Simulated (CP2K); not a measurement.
# BH2Cl (SMILES BCl) at PBE/TZV2P-MOLOPT-PBE-GTH (core potential)

Aim: the vertical ionisation energy of BH2Cl at PBE/TZV2P-MOLOPT-PBE-GTH (core potential), from 2 runs. 

Program for the calculation: CP2K 2026.2.

1 further run of the same task is left out (set aside as unsound or not needed).

## 1. The structure to begin with

The species is BH2Cl (4 atoms), meant as a singlet with charge 0. SMILES: `BCl`. The shape is that of a PBE0-D4/def2-TZVP optimisation.

Bond lengths: B1–Cl2 1.733 Å, B1–H3 1.190 Å, B1–H4 1.190 Å. Angles: Cl2–B1–H3 118.1°, Cl2–B1–H4 118.1°, H3–B1–H4 123.7°.

## 2. A single-point energy at PBE/TZV2P-MOLOPT-PBE-GTH (core potential)

The input, molecule.xyz:

```xyz
4

B     -0.116700     0.021700    -0.075300
Cl     1.365000    -0.395300     0.721200
H     -1.106200    -0.559500     0.240400
H     -0.086600     0.872800    -0.906600
```

The input, calc.inp:

```
&GLOBAL
  PROJECT_NAME calc
  RUN_TYPE ENERGY
  PRINT_LEVEL MEDIUM
&END GLOBAL

&FORCE_EVAL
  METHOD Quickstep
  &DFT
    BASIS_SET_FILE_NAME BASIS_MOLOPT_UZH
    POTENTIAL_FILE_NAME POTENTIAL_UZH
    CHARGE 0
    MULTIPLICITY 1
    &QS
      METHOD GPW
      EPS_DEFAULT 1.0E-10
    &END QS
    ! real-space grids
    &MGRID
      CUTOFF 400
      REL_CUTOFF 50
      NGRIDS 4
    &END MGRID
    &POISSON
      PERIODIC NONE
      POISSON_SOLVER MULTIPOLE
    &END POISSON
    ! SCF settings
    &SCF
      SCF_GUESS ATOMIC
      EPS_SCF 1.0E-06
      MAX_SCF 80
      ADDED_MOS 3
      &DIAGONALIZATION
        ALGORITHM STANDARD
      &END DIAGONALIZATION
      &MIXING
        METHOD BROYDEN_MIXING
        ALPHA 0.2
        NBUFFER 8
      &END MIXING
    &END SCF
    ! exchange and correlation
    &XC
      &XC_FUNCTIONAL PBE
      &END XC_FUNCTIONAL
    &END XC
    &PRINT
      &MOMENTS
        PERIODIC F
        REFERENCE COM
        MAX_MOMENT 1
      &END MOMENTS
      &MO ON
        ENERGIES T
        OCCUPATION_NUMBERS T
        NDIGITS 6
        &EACH
          QS_SCF 0
        &END EACH
        ADD_LAST NUMERIC
      &END MO
      &HIRSHFELD OFF
      &END HIRSHFELD
    &END PRINT
  &END DFT
  ! structure
  &SUBSYS
    ! vacuum box
    &CELL
      ABC [angstrom] 9.5 8.4 8.6
      PERIODIC NONE
    &END CELL
    &TOPOLOGY
      COORD_FILE_NAME molecule.xyz
      COORD_FILE_FORMAT XYZ
      &CENTER_COORDINATES
      &END CENTER_COORDINATES
    &END TOPOLOGY
    &KIND B
      BASIS_SET TZV2P-MOLOPT-PBE-GTH-q3
      POTENTIAL GTH-PBE-q3
    &END KIND
    &KIND Cl
      BASIS_SET TZV2P-MOLOPT-PBE-GTH-q7
      POTENTIAL GTH-PBE-q7
    &END KIND
    &KIND H
      BASIS_SET TZV2P-MOLOPT-PBE-GTH-q1
      POTENTIAL GTH-PBE-q1
    &END KIND
  &END SUBSYS
&END FORCE_EVAL
```

Started as:

```bash
$ OMP_NUM_THREADS=1 cp2k.psmp -i calc.inp > calc.out 2>&1
```

Log (excerpt; [...] marks lines left out):

```text
CP2K| version string:                                       CP2K version 2026.2
[...]
 GLOBAL| Method name                                                        CP2K
[...]
 GLOBAL| Run type                                                         ENERGY
[...]
 DFT| Spin restricted Kohn-Sham (RKS) calculation                            RKS
 DFT| Multiplicity                                                             1
[...]
 DFT| Charge                                                                   0
[...]
 FUNCTIONAL| PBE:
 QS| Method:                                                                 GPW
[...]
 QS| Density cutoff [a.u.]:                                                200.0
[...]
 QS| Relative density cutoff [a.u.]:                                        25.0
[...]
                             - Atoms:                                          4
[...]
                             - Spherical basis functions:                     86
[...]
 Number of electrons:                                                         12
[...]
     1 NoMix/Diag. 0.20E+00    2.2     1.05342867       -18.7756085093 -1.88E+01
[...]
    22 Broy./Diag. 0.20E+00    2.0     0.00000053       -18.9975116714  2.26E-06
  *** SCF run converged in    22 steps ***
[...]
  Overlap energy of the core charge distribution:               0.00000364543434
  Self energy of the core charge distribution:                -42.56868533065452
  Core Hamiltonian energy:                                     10.67115070454580
  Hartree energy:                                              17.54825670344417
  Exchange-correlation energy:                                 -4.64823739419084
  Total energy:                                               -18.99751167142106
[...]
                     Mulliken Population Analysis
 #  Atom  Element  Kind  Atomic population                           Net charge
       1     B        1          2.697855                              0.302145
       2     Cl       2          7.262331                             -0.262331
       3     H        3          1.020196                             -0.020196
       4     H        3          1.019618                             -0.019618
 # Total charge                             12.000000                 -0.000000
[...]
  Dipole moment [Debye]
    X= -0.3629199E+00 Y=  0.1069670E+00 Z= -0.2009550E+00  Total=      0.4284107
 ENERGY| Total FORCE_EVAL ( QS ) energy [hartree]            -18.997511671421062
[...]
```

It took 50 s on 1 thread of Intel Xeon at 2.70GHz, shared host; peak memory 1.1 GiB.

## 3. The doublet cation

molecule.xyz is that of step 2.

The input, molecule.inp:

```
&global
 project_name molecule
 run_type ENERGY
 print_level MEDIUM
&end global

&force_eval
 method QS
 &dft
  basis_set_file_name BASIS_MOLOPT_UZH
  potential_file_name POTENTIAL_UZH
  charge 1
  multiplicity 2
  uks T
  &qs
   method GPW
   eps_default 1.0E-10
  &end qs
  &mgrid
   cutoff 400
   rel_cutoff 50
   ngrids 4
  &end mgrid
  &poisson
   periodic NONE
   poisson_solver MULTIPOLE
  &end poisson
  &scf
   scf_guess ATOMIC
   eps_scf 1.0E-05
   max_scf 40
   &ot
    minimizer DIIS
    preconditioner FULL_ALL
   &end ot
   &outer_scf
    eps_scf 1.0E-05
    max_scf 2
   &end outer_scf
  &end scf
  &xc
   &xc_functional PBE
   &end xc_functional
  &end xc
  &print
   &moments
    periodic F
    reference COM
    max_moment 1
   &end moments
   &mo_cubes
    nlumo 2
    nhomo -1
    write_cube F
   &end mo_cubes
   &hirshfeld OFF
   &end hirshfeld
  &end print
 &end dft
 &subsys
  &cell
   abc 9.5 8.4 8.6
   periodic NONE
  &end cell
  &topology
   coord_file_name molecule.xyz
   coord_file_format XYZ
   &center_coordinates
   &end center_coordinates
  &end topology
  &kind B
   basis_set TZV2P-MOLOPT-PBE-GTH-q3
   potential GTH-PBE-q3
  &end kind
  &kind Cl
   basis_set TZV2P-MOLOPT-PBE-GTH-q7
   potential GTH-PBE-q7
  &end kind
  &kind H
   basis_set TZV2P-MOLOPT-PBE-GTH-q1
   potential GTH-PBE-q1
  &end kind
 &end subsys
&end force_eval
```

Started as:

```bash
$ OMP_NUM_THREADS=1 cp2k.psmp -i molecule.inp > molecule.out 2>&1
```

Log (excerpt; [...] marks lines left out):

```text
CP2K| version string:                                       CP2K version 2026.2
[...]
 GLOBAL| Method name                                                        CP2K
[...]
 GLOBAL| Run type                                                         ENERGY
[...]
 DFT| Spin unrestricted (spin-polarized) Kohn-Sham calculation               UKS
 DFT| Multiplicity                                                             2
[...]
 DFT| Charge                                                                   1
[...]
 FUNCTIONAL| PBE:
 QS| Method:                                                                 GPW
[...]
 QS| Density cutoff [a.u.]:                                                200.0
[...]
 QS| Relative density cutoff [a.u.]:                                        25.0
[...]
                             - Atoms:                                          4
[...]
                             - Spherical basis functions:                     86
[...]
 Number of electrons:                                                          6
[...]
     1 OT DIIS     0.15E+00    2.6     0.06409837       -17.9847117852 -1.80E+01
[...]
    18 OT DIIS     0.15E+00    3.1     0.00000942       -18.5927783111 -9.53E-08
  *** SCF run converged in    18 steps ***
[...]
  Overlap energy of the core charge distribution:               0.00000364543434
  Self energy of the core charge distribution:                -42.56868533065452
  Core Hamiltonian energy:                                     10.30475317362127
  Hartree energy:                                              17.98099974169134
  Exchange-correlation energy:                                 -4.30984954116094
  Total energy:                                               -18.59277831106852
[...]
                     Mulliken Population Analysis
 #  Atom  Element  Kind  Atomic population (alpha,beta) Net charge  Spin moment
       1     B        1         1.314346     1.211783     0.473871     0.102562
       2     Cl       2         3.656225     3.058427     0.285348     0.597799
       3     H        3         0.514984     0.365082     0.119934     0.149902
       4     H        3         0.514445     0.364708     0.120846     0.149737
 # Total charge and spin        6.000000     5.000000     1.000000     1.000000
[...]
 HOMO - LUMO gap [eV] :    1.877317
 ENERGY| Total FORCE_EVAL ( QS ) energy [hartree]            -18.592778311068518
[...]
```

Run time: 58 s. Hardware: 1 thread of Intel Xeon at 2.70GHz, shared host; peak memory 0.82 GiB.

## 4. Results

At PBE/TZV2P-MOLOPT-PBE-GTH (core potential):

```
                                          quantity         value
                       singlet BH2Cl: total energy  -18.99751 Eh
                      singlet BH2Cl: dipole moment        0.43 D
                        singlet BH2Cl: HOMO energy      -7.23 eV
                        singlet BH2Cl: LUMO energy      -2.73 eV
                      singlet BH2Cl: HOMO–LUMO gap       4.51 eV
                      doublet cation: total energy  -18.59278 Eh
doublet cation: HOMO energy (highest over α and β)     -16.05 eV
 doublet cation: LUMO energy (lowest over α and β)     -14.80 eV
                              doublet cation: ⟨S²⟩         0.753
vertical ionisation energy (to the doublet cation)     11.013 eV
```

What this shows: The vertical ionisation energy comes to 11.01 eV (1063 kJ/mol). The negative HOMO energy of the first species, 7.23 eV, lies 3.78 eV below that difference.
